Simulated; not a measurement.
Start from `F/C=C/C(F)F` and change one atom or group (the configuration at the double bond changes too) to get `F/C=C\CF`.

PBE0-D4/def2-TZVP geometries, multiplicity 1. Each molecule was computed in one conformer, which needn't be the lowest.

```tsv
property	`F/C=C/C(F)F`
LUMO energy (PBE/def2-TZVPP) / eV	-1.40
size of the dipole moment (ωB97M-V/def2-TZVPP) / D	1.41
zero-point energy (PBE0-D4/def2-TZVP) / kJ/mol	153.4
HOMO energy (PBE/def2-TZVPP) / eV	-6.92
HOMO–LUMO gap (B3LYP/def2-TZVPP) / eV	7.34
LUMO energy (B3LYP/def2-TZVPP) / eV	-0.65
```

(1) Give the same properties after the change, and the shifts. (Best estimate.)

## Answers

(1) The calculation gave: 
```tsv
property	`F/C=C\CF`	shift
LUMO energy (PBE/def2-TZVPP) / eV	-1.17	0.23
size of the dipole moment (ωB97M-V/def2-TZVPP) / D	1.89	0.48
zero-point energy (PBE0-D4/def2-TZVP) / kJ/mol	173.6	20.2
HOMO energy (PBE/def2-TZVPP) / eV	-6.61	0.31
HOMO–LUMO gap (B3LYP/def2-TZVPP) / eV	7.26	-0.08
LUMO energy (B3LYP/def2-TZVPP) / eV	-0.41	0.24
```

With PBE0 the HOMO rises by 0.33 eV and the LUMO rises by 0.25 eV, so the gap narrows by about 0.08 eV. PBE moves the HOMO by 0.31 eV and ωB97M-V by 0.33 eV. Dipoles are sizes alone; their direction can turn.

B3LYP here is the variant with VWN-RPA as its local correlation; programs differ in this.

Positive LUMOs are unbound, so they and the gaps depend on the basis.

Wall times of runs on species here (9 atoms): PBE0-D4/def2-TZVPP single point (2 runs), 1.6 to 3.8 s each; B97M-V/def2-TZVPP single point (2 runs), 5.5 to 12 s each; PBE0-D4/def2-TZVP relaxation (2 runs), 17 to 64 s each; PBE0-D4/def2-TZVP vibrational analysis (2 runs), 81 s to 3.1 min each. They ran on 2 to 4 threads of Arm Neoverse V2 (where recorded). Some hosts were shared, and the program was a development build.
